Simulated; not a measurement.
Geometry (Å), basis cc-pVTZ:
```xyz
8

C      0.01271     0.96429     0.09450
C      0.74968    -0.36904     0.02506
C     -0.75913    -0.34917     0.02531
H      0.01871     1.43222    -0.90373
H      1.21151    -0.75423    -0.89421
H      1.27979    -0.73319     0.91105
H     -1.29836    -0.69923     0.91147
H     -1.23125    -0.72207    -0.89381
```

Output of a run of the program:

```
WARN dft: RAYON_NUM_THREADS=4 ignored (pool sized by the plan → 4); use --threads N
Functional definition: PBE
integrals: 0.18 GiB planned
901 factors; integrals over basis functions are off by at most 1.1e-3 eV
mean field: 0.69 GiB planned
mean field evaluation 1: about -3181.4072 eV, gradient 4.2e1 eV
mean field evaluation 2: about -3181.4006 eV, gradient 4.2e1 eV
mean field evaluation 4: about -3184.8056 eV, gradient 2.3e1 eV
mean field evaluation 8: about -3186.2043 eV, gradient 4.7e-1 eV
mean field evaluation 16: about -3186.2043 eV, gradient 1.8e-5 eV
mean field -3186.20430632 eV, -117.0908485703 hartree, gradient 3.1e-6 eV, S^2 0.000000; 0 other end points of the search recorded, 0 dependent functions left out
3 core orbitals not correlated
reference -3166.87028631 eV, -116.3803364400 hartree; 9, 9 occupied and 148, 148 virtual orbitals, 901 factors
Total energy: -3190.69441606 eV, -117.2558570599 hartree
```

Problem. Write an input that produces this run.

Solution. This is not unique; one that fits is 
Input:
```yaml
crystal:
  periodic: [false, false, false]
  atoms:
    - {symbol: C, position_ang: [0.01271391, 0.96429296, 0.09450453]}
    - {symbol: C, position_ang: [0.74968012, -0.36903942, 0.02506042]}
    - {symbol: C, position_ang: [-0.75912986, -0.34917026, 0.02530572]}
    - {symbol: H, position_ang: [0.01871361, 1.43221813, -0.90372881]}
    - {symbol: H, position_ang: [1.21151338, -0.75423325, -0.89420606]}
    - {symbol: H, position_ang: [1.27979107, -0.73318520, 0.91105030]}
    - {symbol: H, position_ang: [-1.29835796, -0.69923418, 0.91146945]}
    - {symbol: H, position_ang: [-1.23124509, -0.72206515, -0.89380892]}
basis:
  gaussian:
    orbitals: cc-pVTZ
hamiltonian:
  xc: pbe
total_charge: -1
magnetization: {spin_polarized: false}
correlation: {method: rpa, electrons: outside_noble_gas}
```
